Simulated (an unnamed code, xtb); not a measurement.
One start relaxed at several levels (xtb for GFN2-xTB, else the unnamed code in def2-TZVP; correlated levels with the program's default frozen cores; the unnamed code runs restricted): hydrogen cyanide (intended: SMILES C#N), every atom displaced at random, sigma 0.40 A.

```xyz
3

C      0.5412    -0.1382    -0.0108
N     -0.5825     0.9935    -0.1888
H      0.0412    -0.8554     0.1997
```
Charge 0, spin multiplicity 1.

Bonds are judged by distance (1.2 times the sum of covalent radii, 1.32 for bridging hydrogen, 1.5 where pieces are held stiffly; atoms across a flat four-ring of two O, N, S or halogen bridges, and doubly bridged s-block atoms, are not joined).

```json
[
 {"level": "GFN2-xTB", "first stationary point": "minimum", "lowering from it (kcal/mol)": "0.0", "final structure": "same bonds", "point group": "C∞v", "C–N bonds (Å)": "1.138", "C–H bonds (Å)": "1.059", "lowest mode (cm⁻¹)": "777", "rough cost (core-s, shared machine)": "-"},
 {"level": "HF", "first stationary point": "minimum", "lowering from it (kcal/mol)": "0.0", "final structure": "same bonds", "point group": "C∞v", "C–N bonds (Å)": "1.124", "C–H bonds (Å)": "1.058", "lowest mode (cm⁻¹)": "880", "rough cost (core-s, shared machine)": "10"},
 {"level": "CAM-B3LYP", "first stationary point": "minimum", "lowering from it (kcal/mol)": "0.0", "final structure": "same bonds", "point group": "C∞v", "C–N bonds (Å)": "1.141", "C–H bonds (Å)": "1.067", "lowest mode (cm⁻¹)": "784", "rough cost (core-s, shared machine)": "20"},
 {"level": "MP2", "first stationary point": "minimum", "lowering from it (kcal/mol)": "0.0", "final structure": "same bonds", "point group": "C∞v", "C–N bonds (Å)": "1.166", "C–H bonds (Å)": "1.067", "lowest mode (cm⁻¹)": "733", "rough cost (core-s, shared machine)": "20"},
 {"level": "CCSD(T)", "first stationary point": "minimum", "lowering from it (kcal/mol)": "0.0", "final structure": "same bonds", "point group": "C∞v", "C–N bonds (Å)": "1.159", "C–H bonds (Å)": "1.070", "lowest mode (cm⁻¹)": "729", "rough cost (core-s, shared machine)": "100"}
]
```
